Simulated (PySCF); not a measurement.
Gas-phase reaction: 2 (CH₃)₂SiF₂ + C₃H₈ → 2 (CH₃)₃SiF + CH₂F₂

Energies from PySCF (xtb for GFN2), thermal terms from the rigid-rotor harmonic-oscillator model, ideal gas at 1 bar. † marks an energy on the PBE0/def2-TZVP geometry and frequencies; other levels use their own. MP2 freezes the core. 6-31G* has spherical d functions here. All species are closed-shell singlets. B3LYP is the form with VWN-RPA correlation. MP2 isn't extrapolated to the basis-set limit; its ΔH°(298 K) is 348.5 kJ in def2-SVP and 373.1 kJ in def2-TZVPP. The harmonic model lacks anharmonicity and excited electronic states, which grow with temperature; levels with a mode under 35 cm⁻¹ are left out. Internal rotation in (CH₃)₂SiF₂, C₃H₈, (CH₃)₃SiF is treated as a harmonic vibration of one conformer, which makes the entropy rough.

```
level               ΔE electronic, kJ  ΔH°(298 K), kJ  ΔS°(298 K), J/K  ΔG°(600 K), kJ
------------------  -----------------  --------------  ---------------  --------------
B3LYP/6-31G*                      362             355                8             350
GFN2-xTB                          382             374                7             368
HF/6-31G*                         374             368                6             363
M06-2X/def2-TZVP†                 369             362                7             357
MP2/def2-TZVPP†                   380             373                7             368
PBE0/def2-SVP†                    319             312                7             307
LDA/def2-TZVP†                    347             340                7             335
ωB97X-V/def2-TZVP†                356             349                7             343
```
ΔH° is lowest at PBE0/def2-SVP† and highest at GFN2-xTB. No reference value is set beside these.
